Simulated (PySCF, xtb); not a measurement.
Bonds broken one at a time in the series C F-H. Isolated molecules, 0 K electronic values unless said otherwise. Strings in code marks are SMILES.

Quantity: homolytic bond dissociation enthalpy at 298 K (no spin–orbit term), in kcal/mol. Enthalpy corrections at 298 K come from GFN2-xTB frequencies (xtb).

A: C–F bond of `CF`, giving `[CH3]` and `[F]`
B: F–C bond of `FC(F)(F)F`, giving `F[C](F)F` and `[F]`
C: F–C bond of `FCF`, giving `[CH2]F` and `[F]`
D: F–C bond of `FC(F)F`, giving `F[CH]F` and `[F]`

Q: Rank these by homolytic bond dissociation enthalpy at 298 K (no spin–orbit term) (lowest first), as B3LYP/3-21G // B3LYP-D3(BJ)/def2-TZVP (PySCF) gives it.

A: A (102.0 kcal/mol), C (110.2 kcal/mol), D (120.1 kcal/mol), B (127.1 kcal/mol)
